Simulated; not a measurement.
# One shape, several levels: singlet B2H4

Wanted: a comparison of 6 runs (HF/STO-3G, CAM-B3LYP/STO-3G, wB97X/STO-3G, MP2/STO-3G, BCCD(T)/STO-3G, CCSDTQ/STO-3G) of singlet B2H4. 

The results are computed with an electronic-structure code.

2 further runs of the same task are left out: 2 set aside as unsound or not needed.

**1. The system as given**

B2H4: 6 atoms, total charge 0, spin state singlet. As SMILES of the parent species, `B[BH2-]`. Geometry: relaxed at GFN2-xTB. That shape belongs to the parent species and isn't relaxed for this state.

Bond lengths: B1–B2 1.583 Å, B1–H3 1.228 Å, B1–H4 1.229 Å, B2–H5 1.229 Å, B2–H6 1.228 Å. Angles: B1–B2–H5 124.8°, B1–B2–H6 125.3°, B2–B1–H3 125.2°, B2–B1–H4 125.2°, H5–B2–H6 109.9°, H3–B1–H4 109.6°.

**2. A single-point energy at HF/STO-3G (run 1)**

File job.yaml:

```yaml
crystal:
  periodic: [false, false, false]
  atoms:
    - symbol: B
      position_ang: [-0.171550, -0.771400, -0.025300]
    - symbol: B
      position_ang: [0.169320, 0.773700, 0.027330]
    - symbol: H
      position_ang: [-0.580440, -1.438850, 0.921010]
    - symbol: H
      position_ang: [-0.069910, -1.485390, -1.020680]
    - symbol: H
      position_ang: [0.575700, 1.435470, -0.925390]
    - symbol: H
      position_ang: [0.076890, 1.486470, 1.023030]
basis:
  gaussian:
    orbitals: STO-3G
hamiltonian:
  xc: hf
accuracy: high
```

Started as:

```sh
$ dft run job.yaml --threads 1 --pin off --max-ram 2610MiB --events-out events.jsonl --progress --plain --runs-dir runs
```

Log:

```text
Warning: RAYON_NUM_THREADS=1 ignored (pool sized by the plan → 1); use --threads N
Functional definition: HF
  name "HF"
  exchange = exact_x
  correlation = 0
228 factors; integrals over basis functions are off by at most 1.0e-8 eV
mean field evaluation 1: about -1385.7177 eV, gradient 1.6e1 eV
mean field evaluation 2: about -1385.7314 eV, gradient 1.6e1 eV
mean field evaluation 4: about -1386.9506 eV, gradient 5.5e-1 eV
mean field evaluation 8: about -1386.9511 eV, gradient 1.7e-5 eV
mean field -1386.95107441 eV, -50.9695118752 hartree, gradient 3.4e-8 eV, S^2 0.000000; 0 other end points of the search recorded, 0 dependent functions left out
reference -1386.95107441 eV, -50.9695118752 hartree; 7, 7 occupied and 7, 7 virtual orbitals, 228 factors
Total energy: -1386.95107441 eV, -50.9695118752 hartree
```

Run time: 0.06 s. Hardware: 1 thread of Arm Neoverse V2, shared host.

**3. A single-point energy at CAM-B3LYP/STO-3G (run 2)**

File run.yaml:

```yaml
crystal:
  periodic: [false, false, false]
  atoms:
    - symbol: B
      position_ang: [-0.171550, -0.771400, -0.025300]
    - symbol: B
      position_ang: [0.169320, 0.773700, 0.027330]
    - symbol: H
      position_ang: [-0.580440, -1.438850, 0.921010]
    - symbol: H
      position_ang: [-0.069910, -1.485390, -1.020680]
    - symbol: H
      position_ang: [0.575700, 1.435470, -0.925390]
    - symbol: H
      position_ang: [0.076890, 1.486470, 1.023030]
basis:
  gaussian:
    orbitals: STO-3G
hamiltonian:
  xc: {name: CAM-B3LYP}
accuracy: high
```

Started as:

```sh
$ dft run run.yaml --threads 1 --pin off --max-ram 2610MiB --events-out events.jsonl --progress --plain --runs-dir runs
```

Log:

```text
Warning: RAYON_NUM_THREADS=1 ignored (pool sized by the plan → 1); use --threads N
Functional definition: CAM-B3LYP
  name "CAM-B3LYP"
  parameter alpha = 0.19
  parameter beta = 0.46
  parameter omega = 0.33/bohr
  parameter ac = 0.81
  exchange = (1 - alpha - beta)*b88_x + beta*b88_x_sr(omega) + alpha*exact_x + beta*exact_x_lr(omega)
  correlation = (1 - ac)*vwn5_c + ac*lyp_c
228 factors; integrals over basis functions are off by at most 1.0e-8 eV
152 factors; integrals over basis functions are off by at most 1.4e-9 eV
mean field evaluation 1: about -1395.8639 eV, gradient 1.2e1 eV
mean field evaluation 2: about -1396.4309 eV, gradient 4.0e0 eV
mean field evaluation 4: about -1396.4885 eV, gradient 6.2e-3 eV
mean field evaluation 8: about -1396.4272 eV, gradient 3.5e-4 eV
mean field evaluation 16: about -1396.4272 eV, gradient 2.6e-8 eV
mean field -1396.42719550 eV, -51.3177529024 hartree, gradient 2.6e-8 eV, S^2 0.000000; 0 other end points of the search recorded, 0 dependent functions left out
reference -1396.42720822 eV, -51.3177533695 hartree; 7, 7 occupied and 7, 7 virtual orbitals, 228 factors
Total energy: -1396.42720822 eV, -51.3177533695 hartree
```

It took 0.78 s on 1 thread of Arm Neoverse V2, shared host; peak memory 0.09 GiB.

Runs 3 to 5 aren't shown in full; the table further down has their settings and results.

**4. A single-point energy at CCSDTQ/STO-3G (run 6)**

File molecule.yaml:

```yaml
crystal:
  periodic: [false, false, false]
  atoms:
    - symbol: B
      position_ang: [-0.171550, -0.771400, -0.025300]
    - symbol: B
      position_ang: [0.169320, 0.773700, 0.027330]
    - symbol: H
      position_ang: [-0.580440, -1.438850, 0.921010]
    - symbol: H
      position_ang: [-0.069910, -1.485390, -1.020680]
    - symbol: H
      position_ang: [0.575700, 1.435470, -0.925390]
    - symbol: H
      position_ang: [0.076890, 1.486470, 1.023030]
basis:
  gaussian:
    orbitals: STO-3G
correlation:
  method: ccsdtq
  frozen_orbitals: {B: 1, H: 0}
accuracy: high
scf:
  omitted_lower_state_checks: [cluster_reference, increment]
```

Started as:

```sh
$ dft run molecule.yaml --threads 1 --pin off --max-ram 2610MiB --events-out events.jsonl --progress --plain --runs-dir runs
```

Log, cut to the lines that bear on the results:

```text
Warning: RAYON_NUM_THREADS=1 ignored (pool sized by the plan → 1); use --threads N
[... 2 set-up lines as earlier in the session ...]
[...]
228 factors; integrals over basis functions are off by at most 1.0e-8 eV
[...]
mean field -1386.95107441 eV, -50.9695118752 hartree, gradient 3.4e-8 eV, S^2 0.000000; 0 other end points of the search recorded, 0 dependent functions left out
2 core orbitals not correlated: weight in the atoms' cores, before any rotation towards them, 1.000 or more for the frozen orbitals, at most 0.000 for the correlated occupied ones
reference -1386.95107441 eV, -50.9695118752 hartree; 5, 5 occupied and 7, 7 virtual orbitals, 228 factors
second order -1.79475562 eV of doubles, -0.00000000 eV of singles
cycle   1  -2.31796897 eV  change   -5.2e-1 eV  update   5.5e-2
[...]
cycle  28  -2.60914290 eV  change   9.6e-12 eV  update  5.0e-10
Total energy: -1389.56021731 eV, -51.0653961084 hartree
Checks for a lower state left out: cluster_reference, increment
```

Wall time 1.8 s (1 thread of Arm Neoverse V2, shared host).

**5. The series**

```
run             level  frozen core orbitals  energy (Eh)  wall time
  1         HF/STO-3G                     –   -50.969512     0.06 s
  2  CAM-B3LYP/STO-3G                     –   -51.317753     0.78 s
  3      wB97X/STO-3G                     –   -51.356605      3.3 s
  4        MP2/STO-3G                     2   -51.035468     0.06 s
  5    BCCD(T)/STO-3G                     2   -51.065075      0.1 s
  6     CCSDTQ/STO-3G                     2   -51.065396      1.8 s
```

**6. What came out**

| quantity | value |
| --- | --- |
| run 6: total energy | -51.06540 Eh |
| run 6: correlation energy (2 core orbitals frozen) | -95.9 mEh |
| run 6: T1 diagnostic | 0.003 |

Below the HF energy at the same shape and in the same basis (STO-3G): MP2 -66.0 mEh; BCCD(T) -95.6 mEh; CCSDTQ -95.9 mEh. Totals of different functionals can't be ranked against each other. In runs 1, 2, 3, 4, 5, 6 the basis is minimal, so the values are rough. All runs together took 6.1 s, the longest 3.3 s.
